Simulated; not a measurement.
**AlH3 (AlH3): geometry optimisation**

Aim: relax AlH3 (AlH3) at this level.

Program: an electronic-structure code. Level of theory: RKS wB97X-V/def2-TZVPD. These are calculated values, not measurements.

## (1) Starting geometry

4 atoms, charge 0, spin multiplicity 1.

Atoms are counted from 1 here; the program's logs count them from 0.

Bond lengths: Al1–H2 1.553 Å, Al1–H3 1.553 Å, Al1–H4 1.553 Å. Angles: H2–Al1–H3 120.0°, H2–Al1–H4 120.0°, H3–Al1–H4 120.0°.

Coordinates:

```xyz
4

Al    0.0000    0.0000    0.0000
H     1.5527   -0.0305    0.0146
H    -0.7498    1.3598   -0.0191
H    -0.8028   -1.3293    0.0045
```

## (2) Relaxation

File input.yaml:

```yaml
crystal:
  periodic: [false, false, false]
  atoms:
    - { symbol: Al, position_ang: [-1.0e-05, -2.0e-05, 2.0e-05] }
    - { symbol: H, position_ang: [1.55265, -0.03052, 0.01461] }
    - { symbol: H, position_ang: [-0.74981, 1.35984, -0.01912] }
    - { symbol: H, position_ang: [-0.80283, -1.3293, 0.00448] }
basis:
  gaussian: { orbitals: def2-TZVPD }
hamiltonian:
  xc: { name: wB97X-V }
output:
  forces: true
relax:
  f_tol: 0.003
  max_steps: 120
```

Launch:

```bash
$ dft run input.yaml --threads 1 --pin off --max-ram 2560MiB --backend cpu --events-out ev --progress --plain --runs-dir out
```

The log of the run:

```text
Warning: RAYON_NUM_THREADS=1 ignored (pool sized by the plan → 1); use --threads N
The last accepted step is kept in <dir> (removed where the run ends without a failure and the disk answers)
Engine: dft, aarch64-unknown-linux-gnu
Functional definition: wB97X-V
  parameter omega = 0.3/bohr
  parameter cx = 0.167
  parameter cx1 = 0.603
  parameter cx2 = 1.194
  parameter css0 = 0.556
  parameter css1 = -0.257
  parameter cos0 = 1.219
  parameter cos1 = -1.850
  parameter b = 6.0
  parameter c = 0.01
  exchange = spin_sum(e_x_unif_sr(omega)*poly(b97_u_x, 1 - cx, cx1, cx2)) + cx*exact_x_sr(omega) + exact_x_lr(omega)
  correlation = spin_sum(e_c_pw_same_spin*poly(b97_u_same, css0, css1))
      + integral(e_c_pw_opposite_spin*poly(b97_u_opposite, cos0, cos1)) + vv10(b, c)
426 factors; their error is unknown
214 factors; integrals over basis functions are off by at most 4.0e-6 eV
mean field evaluation 1: about -6643.6949 eV, gradient 7.8e0 eV
mean field evaluation 2: about -6643.9264 eV, gradient 1.8e0 eV
mean field evaluation 4: about -6643.9394 eV, gradient 1.1e-1 eV
mean field evaluation 8: about -6643.9479 eV, gradient 3.5e-3 eV
mean field -6643.94788276 eV, -244.1605812619 hartree, gradient 6.8e-6 eV, S^2 0.000000; 0 other end points of the search recorded, 0 dependent functions left out
the calculation of the forces begins
reference -6643.94788077 eV, -244.1605811887 hartree; 8, 8 occupied and 62, 62 virtual orbitals, 426 factors
relax step   1: F+E_penalty+E_count = -6643.94788276 eV  Δ(F+E_penalty+E_count) = +0.000e0 eV  max|allowed force component| = 4.456e-1 eV/Å  Δτ_max = 0.0000 Å  (22 SCF iters, accepted)
these checks for a lower state are left out or cut short: starts, cluster_reference, orbital_swaps, neighbouring_geometries, increment
426 factors; their error is unknown
214 factors; integrals over basis functions are off by at most 4.1e-6 eV
mean field evaluation 16: about -6643.9668 eV, gradient 4.0e-2 eV
mean field -6643.96681666 eV, -244.1612770700 hartree, gradient 6.5e-5 eV, S^2 0.000000; 0 other end points of the search recorded, 0 dependent functions left out
the calculation of the forces begins
reference -6643.96681466 eV, -244.1612769964 hartree; 8, 8 occupied and 62, 62 virtual orbitals, 426 factors
relax step   2: F+E_penalty+E_count = -6643.96681666 eV  Δ(F+E_penalty+E_count) = -1.893e-2 eV  max|allowed force component| = 7.778e-2 eV/Å  Δτ_max = 0.0244 Å  (22 SCF iters, accepted)
these checks for a lower state are left out or cut short: starts, cluster_reference, orbital_swaps, neighbouring_geometries, increment
426 factors; their error is unknown
214 factors; integrals over basis functions are off by at most 4.2e-6 eV
mean field -6643.96745230 eV, -244.1613004291 hartree, gradient 6.6e-5 eV, S^2 0.000000; 0 other end points of the search recorded, 0 dependent functions left out
the calculation of the forces begins
reference -6643.96745030 eV, -244.1613003555 hartree; 8, 8 occupied and 62, 62 virtual orbitals, 426 factors
relax step   3: F+E_penalty+E_count = -6643.96745230 eV  Δ(F+E_penalty+E_count) = -6.356e-4 eV  max|allowed force component| = 1.701e-4 eV/Å  Δτ_max = 0.0054 Å  (23 SCF iters, accepted)
426 factors; their error is unknown
214 factors; integrals over basis functions are off by at most 4.2e-6 eV
mean field evaluation 32: about -6643.9674 eV, gradient 2.7e-2 eV
mean field -6643.96745230 eV, -244.1613004291 hartree, gradient 6.6e-5 eV, S^2 0.000000; 1 other end points of the search recorded, 0 dependent functions left out
the calculation of the forces begins
reference -6643.96745030 eV, -244.1613003555 hartree; 8, 8 occupied and 62, 62 virtual orbitals, 426 factors
Total energy: -6643.96745030 eV, -244.1613003555 hartree
Atom 0 at     0.000001     0.000000     0.000011 Å, force     0.000005     0.000006    -0.000095 eV/Å
Atom 1 at     1.582377    -0.031091     0.014893 Å, force     0.000168    -0.000000     0.000033 eV/Å
Atom 2 at    -0.764152     1.385924    -0.019483 Å, force    -0.000079     0.000164     0.000029 eV/Å
Atom 3 at    -0.818226    -1.354834     0.004569 Å, force    -0.000094    -0.000170     0.000032 eV/Å
Dipole moment:     0.000002     0.000000     0.000018 e Å
```

Wall time 10 s (1 thread of Arm Neoverse V2, shared host); peak memory 0.13 GiB.

Energy and force along the way:

```
step  energy from step 1 (eV)  largest force component (eV/Å)
   1                   0.0000                          0.4456
   2                  -0.0189                          0.0778
   3                  -0.0196                          0.0002
```

Bond lengths before and after, largest changes first:

```
  bond  before (Å)  after (Å)  change (Å)
Al1–H4       1.553      1.583      +0.030
Al1–H3       1.553      1.583      +0.030
Al1–H2       1.553      1.583      +0.030
```

## (3) Results

| quantity | value |
| --- | --- |
| energy gained | 0.0196 eV |
| root mean square move | 0.026 Å |
| dipole moment | 0.00 D |

What this shows: Bond lengths: Al1–H2 1.583 Å, Al1–H3 1.583 Å, Al1–H4 1.583 Å. Angles: H2–Al1–H3 120.0°, H2–Al1–H4 120.0°, H3–Al1–H4 120.0°. No frequencies were computed here.
